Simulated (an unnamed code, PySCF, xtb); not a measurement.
Pulling on the C1–Cl2 bond in CH3Cl (SMILES CCl) (multiplicity 1 held, fragments rigid). Energies count from the point at 1.794 Å.
Geometry at that point (charge 0, multiplicity 1):
```json
[
 {"atom": "C", "x (Å)": "-1.1320", "y (Å)": "-0.0580", "z (Å)": "-0.0264"},
 {"atom": "Cl", "x (Å)": "0.6595", "y (Å)": "0.0338", "z (Å)": "0.0154"},
 {"atom": "H", "x (Å)": "-1.4222", "y (Å)": "-0.7002", "z (Å)": "-0.8524"},
 {"atom": "H", "x (Å)": "-1.4752", "y (Å)": "-0.4716", "z (Å)": "0.9171"},
 {"atom": "H", "x (Å)": "-1.5225", "y (Å)": "0.9452", "z (Å)": "-0.1677"}
]
```

| level | energy at R = 5.742 Å (eV) | cost |
|---|---|---|
| GFN2-xTB | 4.374 | - |
| R-HF/6-31G* | 7.352 | - |
| R-HF/cc-pV(T+d)Z | 7.337 | - |
| U-PBE/cc-pV(T+d)Z | 4.058 | - |
| U-r2SCAN/cc-pV(T+d)Z | 3.895 | - |
| R-B3LYP/cc-pV(T+d)Z | 5.307 | ×1 |
| U-B3LYP/cc-pV(T+d)Z | 3.848 | - |
| R-wB97X-V/cc-pV(T+d)Z | 7.008 | ×2 |
| R-MP2/cc-pV(T+d)Z | 5.428 | - |
| U-SCS-MP2/cc-pV(T+d)Z | 3.995 | - |
| U-CCSD/cc-pV(T+d)Z | 3.757 | - |
| R-CCSD(T)/cc-pV(T+d)Z | -1.476 | ×10 |
| FIC-NEVPT4(SD) on CASSCF(6,4)/cc-pV(T+d)Z | 3.824 | - |
| FIC-MRCISD+Q on CASSCF(6,4)/cc-pV(T+d)Z | 3.840 | - |

The rows run from -1.476 (R-CCSD(T)/cc-pV(T+d)Z) to 7.352 eV (R-HF/6-31G*). In cc-pV(T+d)Z the value moves R-HF 7.337, R-MP2 5.428, R-CCSD(T) -1.476, a shift of -8.813 from R-HF to R-CCSD(T). The negative R-CCSD(T) value is a failure of the method and not the bond's true energy: a single closed-shell reference cannot describe the two separating radicals, and the curve turns over and falls below the bonded molecule, while the two multireference rows give 3.824 and 3.840 eV.

Restricted levels (R-, RO-) in cc, def2 and unpolarised 6-31G sets keep to the state of the molecule at rest. U- levels take the lowest unrestricted solution at each point, which mixes spins at long bonds. Active spaces are followed from a long bond inwards. Curves can end on different states.

Correlated levels freeze the cores. Rows in 6-31G* carry no dispersion term and start afresh at each structure (6-31G* with six Cartesian d functions).

Doubts at one or more of the structures used: a restricted determinant that unrestricted orbitals would lower (R-HF/6-31G*, R-HF/cc-pV(T+d)Z, R-B3LYP/cc-pV(T+d)Z, R-wB97X-V/cc-pV(T+d)Z, R-MP2/cc-pV(T+d)Z, R-CCSD(T)/cc-pV(T+d)Z); a spin-contaminated determinant (U-PBE/cc-pV(T+d)Z, U-r2SCAN/cc-pV(T+d)Z, U-B3LYP/cc-pV(T+d)Z, U-SCS-MP2/cc-pV(T+d)Z, U-CCSD/cc-pV(T+d)Z); other coupled-cluster roots lie near (R-CCSD(T)/cc-pV(T+d)Z); T1 above 0.05 (R-CCSD(T)/cc-pV(T+d)Z); active orbitals that take no part (FIC-NEVPT4(SD) on CASSCF(6,4)/cc-pV(T+d)Z, FIC-MRCISD+Q on CASSCF(6,4)/cc-pV(T+d)Z).

The values were computed with the unnamed code; PySCF for 6-31G* rows; xtb for the GFN methods.  The GFN methods have no spin term and hold the electronic entropy of 300 K.

Costs are rough ratios of core time to R-PBE/cc-pV(T+d)Z (about 1.6 s over the structures, on one shared machine); a dash marks a level with no comparable run of its own.
